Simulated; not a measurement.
Input file:

```yaml
crystal:
  periodic: [false, false, false]
  atoms:
    - {symbol: Ga, position_ang: [0.000000, -0.000112, 0.585520]}
    - {symbol: C, position_ang: [0.000000, 0.575887, -1.270915]}
    - {symbol: N, position_ang: [0.000000, -0.601910, -1.691936]}
    - {symbol: H, position_ang: [0.000000, 1.509808, -1.846528]}
basis:
  gaussian: {orbitals: cc-pVDZ, point_charges: [{charge: 1.00, position_ang: [3.760, 0.628, 0.585]}]}
total_charge: 1
magnetization: {spin_polarized: false, initial_magnetization: 4}
correlation: {method: ccsd_t, electrons: outside_noble_gas, diis_vectors: 1}
```

```sh
$ dft run in.yaml --threads 1 --pin off --events-out ev --progress --plain --max-ram 2393MiB
```

**Question.** Roughly how long does this take on 1 thread of Arm Neoverse V1, shared host, and how much host memory?

**Answer.** 16 s wall and 0.19 GiB.

```
635 factors; integrals over basis functions are off by at most 9.9e-4 eV
mean field evaluation 1: about -54839.6401 eV, gradient 3.0e1 eV
mean field evaluation 2: about -54839.7992 eV, gradient 3.0e1 eV
mean field evaluation 4: about -54843.7342 eV, gradient 7.1e0 eV
mean field evaluation 8: about -54844.4569 eV, gradient 7.3e-1 eV
mean field evaluation 16: about -54844.4871 eV, gradient 3.7e-3 eV
mean field evaluation 32: about -54844.4824 eV, gradient 1.2e-1 eV
mean field evaluation 64: about -54844.4871 eV, gradient 1.2e-5 eV
mean field evaluation 96: about -54843.8320 eV, gradient 4.0e0 eV
mean field evaluation 128: about -54843.5083 eV, gradient 3.2e-1 eV
mean field evaluation 160: about -54842.8266 eV, gradient 9.0e-3 eV
mean field evaluation 192: about -54842.1368 eV, gradient 7.8e-2 eV
mean field evaluation 224: about -54841.3818 eV, gradient 1.0e-1 eV
mean field evaluation 256: about -54841.6749 eV, gradient 8.0e0 eV
mean field evaluation 288: about -54844.2077 eV, gradient 2.5e0 eV
mean field evaluation 320: about -54841.1495 eV, gradient 1.0e1 eV
mean field evaluation 352: about -54842.4337 eV, gradient 5.4e0 eV
mean field evaluation 384: about -54838.9154 eV, gradient 3.9e0 eV
mean field evaluation 416: about -54840.1557 eV, gradient 1.1e0 eV
mean field -54844.48708484 eV, -2015.4977254392 hartree, gradient 2.8e-6 eV, S^2 6.000000; 11 other end points of the search recorded, 0 dependent functions left out
mean field evaluation 448: about -54834.4323 eV, gradient 2.4e1 eV
mean field evaluation 480: about -54844.2405 eV, gradient 2.4e0 eV
mean field evaluation 512: about -54844.7765 eV, gradient 4.0e-1 eV
determinant -54844.48708484 eV, -2015.4977254392 hartree, with singles and doubles -54851.95466479 eV, -2015.7721539409 hartree
determinant -54843.52834951 eV, -2015.4624925657 hartree, with singles and doubles -54851.49891858 eV, -2015.7554055764 hartree
determinant -54842.82661159 eV, -2015.4367041730 hartree, with singles and doubles -54849.92149059 eV, -2015.6974361671 hartree
determinant -54842.13673789 eV, -2015.4113517820 hartree, with singles and doubles -54849.94660815 eV, -2015.6983592202 hartree
determinant -54841.38175243 eV, -2015.3836065781 hartree, with singles and doubles -54848.79512973 eV, -2015.6560431689 hartree
determinant -54844.48708484 eV, -2015.4977254392 hartree, with singles and doubles -54851.95962016 eV, -2015.7723360474 hartree
determinant -54843.52834951 eV, -2015.4624925657 hartree, with singles and doubles -54851.49500382 eV, -2015.7552617117 hartree
16 core orbitals not correlated, not the lowest: weight in the atoms' cores, before any rotation towards them, 0.878 or more for the frozen orbitals, at most 0.120 for the correlated occupied ones
reference -54844.48708484 eV, -2015.4977254392 hartree; 8, 4 occupied and 36, 40 virtual orbitals, 635 factors
second order -6.37229618 eV of doubles, -0.17241926 eV of singles
cycle   1  -7.47253478 eV  change    5.4e-7 eV  update   4.3e-6
perturbative correction -0.25396699 eV, -0.0093331147 hartree
Total energy: -54852.21358661 eV, -2015.7816691421 hartree
```
